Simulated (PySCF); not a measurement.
Donors bound to In(Cl)3. Isolated molecules, 0 K electronic values unless said otherwise. One relaxed conformer stands for each flexible species; it need not be the lowest. Strings in code marks are SMILES.

Computed with PySCF with B3LYP-D3(BJ)/def2-TZVP // B3LYP-D3(BJ)/def2-SVP. B3LYP has the VWN-RPA correlation part, as in Gaussian. Delta-SCF ions had no search for a lower state. Excitations are Tamm–Dancoff values on a coarser integration grid. The basis has no diffuse functions, so Rydberg states are missing or too high.

```csv
species,T1 excitation (TDA) (eV),HOMO (eV),S1 excitation (TDA) (eV),vertical ionisation energy (Delta-SCF) (eV),S1 oscillator strength
adduct with O(CH3)2 ([In(Cl)3(O(CH3)2)]),4.66,-8.51,[?],10.51,0.000
free base pyridine,4.11,[?],4.81,[?],0.005
adduct with CH3CN,4.72,-8.16,[?],10.16,0.000
adduct with CH3OH,4.59,[?],4.93,10.61,0.002
```

Q: Fill in the missing entries.

A: 
- adduct with O(CH3)2 ([In(Cl)3(O(CH3)2)]), S1 excitation (TDA) (eV): 4.97
- free base pyridine, HOMO (eV): -7.16
- free base pyridine, vertical ionisation energy (Delta-SCF) (eV): 9.50
- adduct with CH3CN, S1 excitation (TDA) (eV): 5.03
- adduct with CH3OH, HOMO (eV): -8.58
